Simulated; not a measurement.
All numbers were calculated with an electronic-structure code.

A structure relaxed at PBE0-D4/def2-TZVP, charge 0, multiplicity 1:

```xyz
9

O    -0.162   -0.742   -2.218
C    -0.118   -0.480   -1.065
C     0.237    0.709   -0.190
C    -0.113   -0.244    0.948
O    -0.421   -1.293   -0.012
H     1.279    1.018   -0.267
H    -0.416    1.569   -0.327
H     0.709   -0.546    1.595
H    -0.995    0.009    1.535
```

Give its formula and SMILES.

C3H4O2, `O=C1CCO1`.

Point group (tolerance 0.08 Å, 0.16 Å for H)?

Cs.

Summarise the bond lengths by kind.

3 × C–O 1.183 to 1.455 Å; 2 × C–C 1.518 to 1.525 Å; 4 × C–H 1.089 to 1.090 Å.

Wall-clock times of runs on this molecule (9 atoms): PBE0-D4/def2-TZVP relaxation, 13 s; PBE0-D4/def2-TZVP vibrational analysis, 71 s. They ran on 4 threads of Arm Neoverse V1. The hosts were shared, and the program was a development build.
